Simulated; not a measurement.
## Fluorite CdF2: elastic constant C44 by level of theory

No measured value is used here.

```
level (code)     value (GPa)  cell (Å³/atom)
---------------  -----------  --------------
LDA               …           12.39
PBE            15.9           13.72
PBEsol         20.4           13.00
r²SCAN         24.0           13.03
```

Fill in the missing entries.


- LDA, value (GPa): 25.4

Each level is taken at its own relaxed cell. Cutoffs differ between the levels. The program's density-functional and Hartree–Fock values are scalar-relativistic unless marked +SOC, with PAW data made under PBE.
